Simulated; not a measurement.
Basis sets compared for the cluster C₆H₁₁. Total charge 0; doublet. Geometry PBE0-D4/def2-SVP. The program on 4 threads of Arm Neoverse V1 on a shared host; times are rough, and most runs start from earlier orbitals.

Cartesian coordinates in Å:
```
C -0.543 0.286 1.210
C -0.692 0.836 -0.250
C 0.289 -0.249 -0.733
C 1.311 0.101 -1.791
C -1.627 -0.623 1.642
C 0.748 -0.423 0.728
H 1.642 0.186 0.941
H -0.253 1.844 -0.336
H -2.470 -0.249 2.229
H 2.023 -0.724 -1.951
H -0.279 -1.140 -1.048
H -0.394 1.075 1.965
H 1.892 0.992 -1.499
H 0.928 -1.445 1.098
H -1.704 0.853 -0.683
H -1.701 -1.638 1.238
H 0.830 0.318 -2.759
```

Another isomer (doublet) lies 1.12 eV lower at PBE0-D4/def2-TZVP; other spin states weren't run for this one.

Binding counts from free atoms (C triplet, H doublet) in the same basis, without a counterpoise term.

```json
{"level": "PBE-D4/def2-SVP", "functions": "139", "energy (Eh)": "-234.6813", "HOMO (eV)": "-4.34", "LUMO (eV)": "-2.17", "binding per atom (eV)": "4.30", "wall time": "2.6 s"}
{"level": "PBE0-D4/def2-SVP", "functions": "139", "energy (Eh)": "-234.7302", "HOMO (eV)": "-5.76", "LUMO (eV)": "-0.90", "binding per atom (eV)": "4.26", "wall time": "6 s"}
```

Problem. Estimate the rows for PBE-D4/def2-TZVP (with forces), PBE0-D4/def2-TZVP.

Solution. 
```
                         level  functions  energy (Eh)  HOMO (eV)  LUMO (eV)  binding per atom (eV)  wall time
PBE-D4/def2-TZVP (with forces)        252    -234.9325      -4.45      -2.41                   4.26      8.5 s
             PBE0-D4/def2-TZVP        252    -234.9751      -5.79      -1.15                   4.21       12 s
```
